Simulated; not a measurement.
System: silanone, sum formula H2SiO (charge 0, singlet). 
Geometry from a B3LYP-D3(BJ)/def2-TZVP optimisation:
```xyz
4

Si     0.0729    -0.4313    -0.0029
O     -0.1804     1.0669     0.0071
H     -0.9986    -1.4531    -0.0255
H      1.4209    -1.0442     0.0090
```
Charge 0, spin multiplicity 1.


Property: enthalpy of formation at 298 K (from the atomisation energy, B3LYP-D3(BJ)/def2-TZVP harmonic zero-point and thermal terms from the program, and the atoms' enthalpies of formation in the G2/97 table, which holds older values for B and Si; no spin-orbit terms, and no core term in the frozen-core levels), in kJ/mol. Cores are frozen in the correlated levels unless marked. Open shells are spin-unrestricted. No spin-orbit coupling. No relativistic terms. The coupled-cluster limit lacks core correlation, which all-electron functionals hold. CBS marks a two-point X^-3 extrapolation of the correlation energy; Hartree-Fock from the larger set.

```
level          program  enthalpy of formation at 298 K (kJ/mol)
-------------  -------  ---------------------------------------
HF/def2-QZVPP  unnamed                                    323.9
```

Q: What does CCSD(T)/CBS(aug-cc-pV(T+d)Z,aug-cc-pV(Q+d)Z) give?

A: -109.6 kJ/mol, so HF/def2-QZVPP differs from it by 433.5 kJ/mol.
